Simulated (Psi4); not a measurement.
# CH2BCl (SMILES B[C]Cl): UTPSS/aug-cc-pVDZ

What is the vertical ionisation energy of CH2BCl at UTPSS/aug-cc-pVDZ? 

Program for the calculation: Psi4 1.11.

### Step 1. The structure to begin with

The species is CH2BCl (5 atoms), meant as a triplet with charge 0. As SMILES, `B[C]Cl`. Geometry: relaxed at GFN2-xTB.

Bond lengths: B1–C2 1.474 Å, C2–Cl3 1.628 Å, B1–H4 1.177 Å, B1–H5 1.169 Å. Angles: B1–C2–Cl3 141.8°, C2–B1–H4 120.1°, C2–B1–H5 119.8°, H4–B1–H5 120.1°.

### Step 2. A single-point energy at UTPSS/aug-cc-pVDZ

ch2bcl.json

```json
{
 "schema_name": "qcschema_input",
 "schema_version": 1,
 "molecule": {
  "schema_name": "qcschema_molecule",
  "schema_version": 2,
  "symbols": ["B", "C", "Cl", "H", "H"],
  "geometry": [0.78268677, 0.26337113, -0.89293339, -0.9211281, 0.53078627, 1.29395217, -2.77908793, -1.1019371, 3.12367949, 1.08797202, -1.73017655, -1.8325997, 1.82955724, 2.03795624, -1.69211746],
  "molecular_charge": 0,
  "molecular_multiplicity": 3,
  "fix_symmetry": "c1"
 },
 "driver": "energy",
 "model": {
  "method": "tpss",
  "basis": "aug-cc-pVDZ"
 },
 "keywords": {
  "reference": "uks",
  "puream": true,
  "e_convergence": 1e-09,
  "d_convergence": 1e-08,
  "scf_type": "pk",
  "dft_radial_points": 99,
  "dft_spherical_points": 590,
  "maxiter": 200,
  "scf_properties": ["LOWDIN_CHARGES", "MULLIKEN_CHARGES", "DIPOLE"]
 }
}
```

The run is started by

```sh
psi4 --qcschema ch2bcl.json -n 1 --memory 1600MB
```

stdout:

```text
[...]
  Running in c1 symmetry.
[...]
  Nuclear repulsion =   71.802307597696981
[...]
  Multiplicity = 3
[...]
  Nalpha       = 16
  Nbeta        = 14
[...]
    Number of basis functions: 91
[...]
   @UKS iter   1:  -523.52188120122037    3.56123e-01   1.15467e-02 DIIS/ADIIS
[...]
   @UKS iter  14:  -524.27810818541161   -3.41061e-12   5.05630e-09 DIIS
[...]
   @S^2 Observed:                2.007067047E+00
[...]
    Orbital Energies [Eh]
    ---------------------
    Alpha Occupied:
       1A   -101.068518     2A    -10.081538     3A     -9.305274
       4A     -7.084157     5A     -7.076606     6A     -7.074905
       7A     -6.604681     8A     -0.870494     9A     -0.618501
      10A     -0.483116    11A     -0.388064    12A     -0.383318
      13A     -0.377565    14A     -0.320244    15A     -0.233609
      16A     -0.204387
    Alpha Virtual:
      17A     -0.048935    18A     -0.007859    19A      0.002569
      20A      0.018225    21A      0.020324    22A      0.033911
      23A      0.057848    24A      0.064338    25A      0.071404
[...]
  @UKS Final Energy:  -524.27810818541161
   => Energetics <=
    Nuclear Repulsion Energy =             71.8023075976969807
    One-Electron Energy =                -862.1907872984577352
    Two-Electron Energy =                 304.5931347636499140
    DFT Exchange-Correlation Energy =     -38.4827632483007420
    Empirical Dispersion Energy =           0.0000000000000000
    VV10 Nonlocal Energy =                  0.0000000000000000
    Total Energy =                       -524.2781081854116110
[...]
 Multipole Moments:
 ------------------------------------------------------------------------------------
     Multipole            Electronic (a.u.)      Nuclear  (a.u.)        Total (a.u.)
 ------------------------------------------------------------------------------------
 L = 1.  Multiply by 2.5417464519 to convert [e a0] to [Debye]
 Dipole X            :         -2.6154894            2.4036172           -0.2118722
 Dipole Y            :         -0.7214905            0.5550762           -0.1664142
 Dipole Z            :          3.0316653           -2.8168870            0.2147784
 Magnitude           :                                                    0.3445479
[...]
  Mulliken Charges: (a.u.)
   Center  Symbol    Alpha    Beta     Spin     Total
       1     B     3.01863  2.83874  0.17989 -0.85738
       2     C     3.83199  2.30598  1.52600 -0.13797
       3    CL     8.58053  8.36212  0.21841  0.05735
       4     H     0.32604  0.26452  0.06152  0.40945
       5     H     0.24281  0.22863  0.01418  0.52855
   Total alpha = 16.00000, Total beta = 14.00000, Total charge = -0.00000
  Lowdin Charges: (a.u.)
   Center  Symbol    Alpha    Beta     Spin     Total
       1     B     2.67392  2.31706  0.35686  0.00903
[...]
```

The result, in JSON:

```text
{
 "driver": "energy",
 "model": {
  "method": "tpss",
  "basis": "aug-cc-pVDZ"
 },
 "success": true,
 "return_result": -524.2781081854116,
 "properties": {
  "calcinfo_nbasis": 91,
  "calcinfo_nmo": 91,
  "calcinfo_nalpha": 16,
  "calcinfo_nbeta": 14,
  "calcinfo_natom": 5,
  "nuclear_repulsion_energy": 71.80230759769698,
  "return_energy": -524.2781081854116,
  "scf_one_electron_energy": -862.1907872984577,
  "scf_two_electron_energy": 304.5931347636499,
  "scf_xc_energy": -38.48276324830074,
  "scf_dipole_moment": [-0.21187220835371212, -0.16641422781952975, 0.21477838452195241],
  "scf_total_energy": -524.2781081854116,
  "scf_iterations": 14
 }
}
```

Wall time 51 s (1 thread of Intel Xeon 6975P-C (Granite Rapids), shared host); peak memory 1 GiB.

### Step 3. The doublet cation: energy and gradient at UTPSS/aug-cc-pVDZ

input.inp

```
memory 1.6 GB

molecule {
  1 2
  B      0.414180     0.139370    -0.472520
  C     -0.487440     0.280880     0.684730
  Cl    -1.470630    -0.583120     1.652980
  H      0.575730    -0.915570    -0.969770
  H      0.968160     1.078440    -0.895430
  symmetry c1
  no_reorient
  no_com
}

set basis aug-cc-pVDZ
set reference uks
set puream true
set e_convergence 1e-09
set d_convergence 1e-08
set scf_type pk
set dft_radial_points 99
set dft_spherical_points 590
set maxiter 200

gradient("tpss")
```

The run is started by

```sh
psi4 -n 1 input.inp input.out
```

input.out:

```text
[...]
  Running in c1 symmetry.
[...]
  Nuclear repulsion =   71.802307569803261
[...]
  Multiplicity = 2
[...]
  Nalpha       = 15
  Nbeta        = 14
[...]
    Number of basis functions: 91
[...]
   @UKS iter   1:  -523.15256207441178    7.25442e-01   1.18411e-02 DIIS/ADIIS
[...]
   @UKS iter  16:  -523.94809956680228   -3.97904e-12   4.21433e-09 DIIS
[...]
   @S^2 Observed:                7.590347846E-01
[...]
    Orbital Energies [Eh]
    ---------------------
    Alpha Occupied:
       1A   -101.360841     2A    -10.408730     3A     -9.593859
       4A     -7.373575     5A     -7.364744     6A     -7.363827
       7A     -6.873003     8A     -1.144968     9A     -0.889215
      10A     -0.747990    11A     -0.647282    12A     -0.646386
      13A     -0.627521    14A     -0.564131    15A     -0.497771
    Alpha Virtual:
      16A     -0.453032    17A     -0.284319    18A     -0.244336
      19A     -0.166867    20A     -0.116739    21A     -0.115055
      22A     -0.106875    23A     -0.093488    24A     -0.085805
      25A     -0.069832    26A     -0.063030    27A     -0.058321
[...]
  @UKS Final Energy:  -523.94809956680228
   => Energetics <=
    Nuclear Repulsion Energy =             71.8023075698032613
    One-Electron Energy =                -853.8941978777409076
    Two-Electron Energy =                 296.2546974814079590
    DFT Exchange-Correlation Energy =     -38.1109067402726325
    Empirical Dispersion Energy =           0.0000000000000000
    VV10 Nonlocal Energy =                  0.0000000000000000
    Total Energy =                       -523.9480995668022842
[...]
 Multipole Moments:
 ------------------------------------------------------------------------------------
     Multipole            Electronic (a.u.)      Nuclear  (a.u.)        Total (a.u.)
 ------------------------------------------------------------------------------------
 L = 1.  Multiply by 2.5417464519 to convert [e a0] to [Debye]
 Dipole X            :         44.8100354          -45.9403004           -1.1302650
 Dipole Y            :         13.5797132          -13.9235777           -0.3438645
 Dipole Z            :        -51.5768250           52.8768803            1.3000552
 Magnitude           :                                                    1.7566688
[...]
  -Total Gradient:
     Atom            X                  Y                   Z
    ------   -----------------  -----------------  -----------------
       1       -0.008483495409    -0.042642236632    -0.001369901872
       2        0.025425192138     0.068048280135    -0.012337063151
       3       -0.011690280372    -0.033603568164     0.004977652695
       4        0.003994758623     0.018788325951     0.000195407482
       5       -0.009248754696    -0.010594324867     0.008536101947
[...]
```

It took 71 s on 1 thread of Intel Xeon 6975P-C (Granite Rapids), shared host; peak memory 1 GiB.

### Step 4. Summary of results

Level: UTPSS/aug-cc-pVDZ.

| quantity | value |
| --- | --- |
| triplet CH2BCl: total energy | -524.27811 Eh |
| triplet CH2BCl: dipole moment | 0.88 D |
| triplet CH2BCl: HOMO energy (highest over α and β) | -5.56 eV |
| triplet CH2BCl: LUMO energy (lowest over α and β) | -4.47 eV |
| triplet CH2BCl: ⟨S²⟩ | 2.007 |
| doublet cation: total energy | -523.94810 Eh |
| doublet cation: HOMO energy (highest over α and β) | -13.55 eV |
| doublet cation: LUMO energy (lowest over α and β) | -12.33 eV |
| doublet cation: ⟨S²⟩ | 0.759 |
| doublet cation: largest force on an atom | 3.789 eV/Å |
| vertical ionisation energy (to the doublet cation) | 8.980 eV |

In words: Removing an electron at fixed nuclei costs 8.98 eV (207 kcal/mol).
